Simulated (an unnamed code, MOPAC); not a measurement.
System: dimethyl thioether, C₂H₆S (charge 0, singlet). SMILES: CSC
Structure (B3LYP-D3(BJ)/def2-TZVP (unnamed code) minimum search):
```
S
C 1 1.8112
H 2 1.0891 1 107.16
H 2 1.0906 3 108.89 1 120.22
H 2 1.0906 3 108.89 4 119.56
C 1 1.8112 2 99.32 3 180.00
H 6 1.0891 1 107.16 2 -180.00
H 6 1.0906 7 108.89 1 -120.22
H 6 1.0906 7 108.89 8 -119.56
```
Charge 0, spin multiplicity 1.

Wanted: vertical ionisation energy to the doublet, in eV. Conventions: spin-orbit terms left out; UHF or UKS for open shells; no dispersion term unless named; six Cartesian d functions in 6-31G* and its kin unless marked 5d; each state is the SCF solution reached for its charge and spin; non-relativistic. Ab initio and DFT rows: single points at B3LYP-D3(BJ) geometries (unnamed code). Semi-empirical rows: differences of heats of formation at the shared geometry for vertical values.

| species | coefficient | E at B3LYP/6-31G* (unnamed code), Eh | E at wB97X-V/def2-TZVPD (unnamed code), Eh | heat of formation at MNDO (MOPAC), kcal/mol |
|---|---|---|---|---|
| charge 1, doublet | +1 | -477.69751 | -477.65194 | 201.65 |
| charge 0, singlet | -1 | -478.01357 | -477.97092 | -10.28 |

 1 Eh = 27.2114 eV and 1 eV = 23.0605 kcal/mol.

Q: Compute it at each level from the table.

A: 
- B3LYP/6-31G*: the sum of coefficient times E is 0.31606 Eh, or 8.600 eV. Result: 8.60 eV.
- wB97X-V/def2-TZVPD: the sum of coefficient times E is 0.31898 Eh, or 8.680 eV. Result: 8.68 eV.
- MNDO: the sum of coefficient times heat of formation is 211.93 kcal/mol, or 9.19 eV.
